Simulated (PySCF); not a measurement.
# `InChI=1S/C3H3NO/c1-2-4-5-3-1/h1-3H`

Molfile (atoms numbered from 1):
```
C3H3NO
     RDKit          3D

  8  8  0  0  0  0  0  0  0  0999 V2000
   -0.0379    0.8175    0.0426 C   0  0  0  0  0  0  0  0  0  0  0  0
    1.0333   -0.1164    0.0768 C   0  0  0  0  0  0  0  0  0  0  0  0
    0.6024   -1.3502    0.0517 N   0  0  0  0  0  0  0  0  0  0  0  0
   -0.7551   -1.2686   -0.0001 O   0  0  0  0  0  0  0  0  0  0  0  0
   -1.1323    0.0093   -0.0053 C   0  0  0  0  0  0  0  0  0  0  0  0
    0.0022    1.9029    0.0518 H   0  0  0  0  0  0  0  0  0  0  0  0
    2.1061    0.0716    0.1193 H   0  0  0  0  0  0  0  0  0  0  0  0
   -2.2040    0.1937   -0.0450 H   0  0  0  0  0  0  0  0  0  0  0  0
  1  2  1  0
  2  3  2  0
  3  4  1  0
  4  5  1  0
  5  1  2  0
  1  6  1  0
  2  7  1  0
  5  8  1  0
M  END
```

Computed with GIAO PBE0/aug-pcSseg-1 magnetisability, rotational g tensor and spin-rotation constants, non-relativistic, gas phase (PySCF). Geometry: PBE0-D3(BJ)/def2-SVP.

Give the nuclear spin-rotation constants along the inertial axes (H = +C I·J) beside the isotropic shieldings.

Rotational constants 9.9243, 9.7368, 4.9148 GHz. A star marks the isotopologue with that one atom substituted, in its own axes.
```
atom  isotope  Caa (kHz)  Cbb (kHz)  Ccc (kHz)  mean (kHz)  σ (ppm)
  N3      14N      2.412      2.769      0.522       1.901   -154.9
  H6       1H     -0.108      0.075     -0.532      -0.189     24.8
  H7       1H     -0.272      0.492     -0.494      -0.091     23.0
  H8       1H      0.576     -0.365     -0.486      -0.091     22.7
  C1     13C*      4.155      2.776      0.677       2.536     75.9
  C2     13C*      5.185      3.423      0.858       3.155     30.0
  O4     17O*     -4.809     -4.778     -0.929      -3.505    -81.0
  C5     13C*      5.158      3.622      0.970       3.250     20.9
```
For the geometry as given, no vibrational averaging.

Time and hardware: the PySCF run behind this (8 atoms in its input) took 7.9 s of wall time on one thread of Intel Xeon 6975P-C, with a peak memory of 0.66 GiB. The host was shared with other jobs.
